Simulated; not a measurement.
This was printed by a script on the program through its Python package, for a single point in a Gaussian basis of C₃H₄ClF, SMILES CC(F)=CCl. What did the script look like? Use: Hartree-Fock, def2-SVP basis, multiplicity 1.

`python energy_c3h4clf.py` gives:
```text
crystal:
  periodic: [false, false, false]
  atoms:
    - { symbol: C, position_ang: [-1.19539, -0.04696, 0.07631] }
    - { symbol: C, position_ang: [0.20631, 0.44144, -0.12573] }
    - { symbol: F, position_ang: [0.41337, 1.73996, -0.47413] }
    - { symbol: C, position_ang: [1.24599, -0.38531, 0.03325] }
    - { symbol: Cl, position_ang: [2.8943, 0.1779, -0.20145] }
    - { symbol: H, position_ang: [-1.91346, 0.78099, -0.10023] }
    - { symbol: H, position_ang: [-1.32222, -0.41486, 1.11647] }
    - { symbol: H, position_ang: [-1.4162, -0.87002, -0.63584] }
    - { symbol: H, position_ang: [1.08731, -1.42315, 0.31134] }
basis:
  gaussian:
    orbitals: def2-SVP
hamiltonian:
  xc: hf
output:
  forces: true

reference energy    -18354.584594 eV
total energy        -18354.584594 eV
occupied orbitals outside the frozen core (up, down): [24, 24]  frozen: 0  virtual: [70, 70]
<S^2> = 0.0  all-electron relativity setting: none
passes: {'evaluations': 11, 'products': 25}
occupied orbitals by irrep: [{'A': 24}, {'A': 24}]
forces (eV/A)
  C    -0.8325    0.4622   -0.0750
  C     1.7691    0.0740   -0.1142
  F    -0.7487   -1.9985    0.5593
  C    -0.2717    1.5156   -0.3791
  Cl   -0.6395   -0.5134    0.1676
  H     0.4246   -0.6009    0.1333
  H    -0.0355    0.2290   -0.7335
  H     0.0321    0.5568    0.5292
  H     0.3020    0.2751   -0.0877
  atom  mulliken  lowdin
0    C    -0.058   0.047
1    C     0.272  -0.102
2    F    -0.331   0.024
3    C    -0.071  -0.218
4   Cl    -0.144   0.178
5    H     0.078   0.021
6    H     0.081   0.022
7    H     0.081   0.022
8    H     0.092   0.007
dipole (e A): [-0.5458 -0.4185  0.138 ]
```

One script that gives this output:

The script, `energy_c3h4clf.py`:
```python
"""Single point of C3H4ClF."""

import dft as az
import numpy as np
import pandas as pd
from rdkit import Chem
from rdkit.Chem import AllChem

BASIS_SET = "def2-SVP"
FUNCTIONAL = "HF"

# start geometry from RDKit
rd = Chem.AddHs(Chem.MolFromSmiles("CC(F)=CCl"))
AllChem.EmbedMolecule(rd, randomSeed=522)
AllChem.UFFOptimizeMolecule(rd)
system = az.Crystal.molecule()
for atom, xyz in zip(rd.GetAtoms(), rd.GetConformer().GetPositions()):
    system = system.atom(atom.GetSymbol(), xyz.round(5).tolist())

model = (
    system.calculation()
    .basis(gaussian=BASIS_SET)
    .functional(FUNCTIONAL)
    .forces()
)
print(model.to_yaml())
outcome = model.run()
r = outcome.report

print("reference energy %16.6f eV" % r["reference_energy_ev"])
print("total energy     %16.6f eV" % r["free_energy_ev"])
print("occupied orbitals outside the frozen core (up, down):", r["n_occupied"], " frozen:", r["n_frozen"], " virtual:", r["n_virtual"])

field = r["mean_field"]
print("<S^2> =", round(abs(field["state"]["spin_squared"]), 4), " all-electron relativity setting:", field["relativity"])
print("passes:", field["passes"])
if "symmetry" in field:
    print("occupied orbitals by irrep:", field["symmetry"]["occupied"])

symbols = [site.symbol for site in system.cartesian_sites]
print("forces (eV/A)")
for symbol, f in zip(symbols, r["forces_ev_ang"]):
    print(f"  {symbol:2s} {f[0]:9.4f} {f[1]:9.4f} {f[2]:9.4f}")

charges = r["charge_distribution"]
table = pd.DataFrame({"atom": symbols, "mulliken": charges["mulliken_charges_e"], "lowdin": charges["lowdin_charges_e"]})
print(table.round(3).to_string())
print("dipole (e A):", np.round(charges["dipole_moment_e_ang"], 4) + 0.0)
```

Caveats:
- Total energies depend on the basis set; only differences at equal settings carry meaning.
- The geometry is a force-field or estimated start, not a minimum of this method, and the basis set is short of its limit.
- The Löwdin charges here are taken after orthogonalising the functions within each atom; they differ from plain Löwdin charges, and their signs can be unphysical.
- Timing: 1.8 s on 1 thread of Arm Neoverse V2 (shared host), peak memory 0.32 GiB.

(A comment or docstring line of the script was reworded after the run, the code is as it ran; lines on the test bed's own set-up are left out of the output.)
